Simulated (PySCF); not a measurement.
# BH3O− (SMILES [BH2-]O) at FCI/STO-3G

What is the energy change on altering one bond length of BH3O− at FCI/STO-3G? 

The results are computed with PySCF 2.14.0.

8 further runs of the same task are left out: 8 set aside as unsound or not needed.

### Step 1. Starting point

BH3O−: 5 atoms, total charge -1, spin state doublet. SMILES: `[BH2-]O`. Geometry: relaxed at GFN2-xTB.

Bond lengths: B1–O2 1.527 Å, B1–H3 1.267 Å, B1–H4 1.267 Å, O2–H5 0.963 Å. Angles: B1–O2–H5 108.2°, O2–B1–H3 111.7°, O2–B1–H4 111.8°, H3–B1–H4 109.5°.

### Step 2. The energy at FCI/STO-3G

The input, geometry.xyz:

```xyz
5

B     -0.558550    -0.234200     0.180320
O      0.255120     1.054670     0.280220
H      0.033680    -1.207330     0.735040
H     -0.823360    -0.530130    -1.022660
H      1.093110     0.916990    -0.172930
```

The input, run.py:

```python
from pyscf import gto, scf, mcscf

system = gto.Mole()
system.atom = 'geometry.xyz'
system.verbose = 3
system.spin = 1
system.basis = 'sto-3g'
system.charge = -1
system.max_memory = 1860
system.build()

mf = scf.ROHF(system)
mf.conv_tol = 1e-10
mf.kernel()
if not mf.converged:
    mf = mf.newton().run(mf.mo_coeff, mf.mo_occ)

cas = mcscf.CASCI(mf, mf.mo_coeff.shape[-1] - 2, (system.nelec[0] - 2, system.nelec[1] - 2))  # full CI above the frozen core
cas.fix_spin_(ss=0.75)
cas.kernel()
e_tot = cas.e_tot
print(f'total energy: {e_tot:.8f} hartree')
```

Launch:

```
OMP_NUM_THREADS=1 python run.py
```

What it wrote:

```text
converged SCF energy = -99.7334145434689
CASCI E = -99.8230824614252  E(CI) = -35.8766814993858  S^2 = 0.7500000
total energy: -99.82308246 hartree
```

Run time: 1.4 s. Hardware: 1 thread of Intel Xeon 6975P-C (Granite Rapids), shared host; peak memory 0.14 GiB.

### Step 3. The distorted shape

The input, job.py:

```python
from pyscf import gto, mcscf

mol = gto.Mole()
mol.atom = '''
B       -1.269214       0.933537      -0.485333
O       -0.455544       2.222407      -0.385433
H        0.033680      -1.207330       0.735040
H       -1.534024       0.637607      -1.688313
H        0.382446       2.084727      -0.838583
'''
mol.charge = -1
mol.basis = 'sto-3g'
mol.max_memory = 1860
mol.spin = 1
mol.verbose = 3
mol.build()

hf = mol.ROHF()
hf.conv_tol = 1e-10
hf.kernel()
if not hf.converged:
    hf = hf.newton().run(hf.mo_coeff, hf.mo_occ)

cas = mcscf.CASCI(hf, hf.mo_coeff.shape[-1] - 2, (mol.nelec[0] - 2, mol.nelec[1] - 2))  # full CI above the frozen core
cas.fix_spin_(ss=0.75)
cas.kernel()
etot = cas.e_tot
print('E(%s) = %.9f' % ('FCI', etot))
```

Launch:

```
OMP_NUM_THREADS=1 python job.py
```

What it wrote:

```text
converged SCF energy = -99.4979072648043
CASCI E = -99.6319428530982  E(CI) = -34.3388199995102  S^2 = 0.7500000
E(FCI) = -99.631942853
```

Wall time 2.3 s (1 thread of Intel Xeon 6975P-C (Granite Rapids), shared host); peak memory 0.15 GiB.

### Step 4. Results

Level: FCI/STO-3G, 2 core orbitals frozen.

| quantity | value |
| --- | --- |
| first shape: total energy | -99.82308 Eh |
| first shape: correlation energy (2 core orbitals frozen) | -89.7 mEh |
| distorted shape: total energy | -99.63194 Eh |
| distorted shape: correlation energy (2 core orbitals frozen) | -134.0 mEh |
| energy change with the B1–H3 bond stretched from 1.267 to 2.787 Å | 5.201 eV |

With the B1–H3 bond stretched from 1.267 to 2.787 Å the energy rises by 5.20 eV (120 kcal/mol). The first shape isn't relaxed at this level, so the change isn't measured from a minimum. The minimal basis adds a large error of its own. Mulliken charges (first shape) of the mean-field density run from -0.46 on O2 to +0.06 on H5. The HOMO (first shape) lies at positive energy, 10.81 eV: the electron is unbound at this level or held by a compact basis; values depend on the basis. Mulliken charges (distorted shape) of the mean-field density run from -0.61 on H3 to +0.12 on H5. The HOMO (distorted shape) lies at positive energy, 7.23 eV: the electron is unbound at this level or held by a compact basis; values depend on the basis.
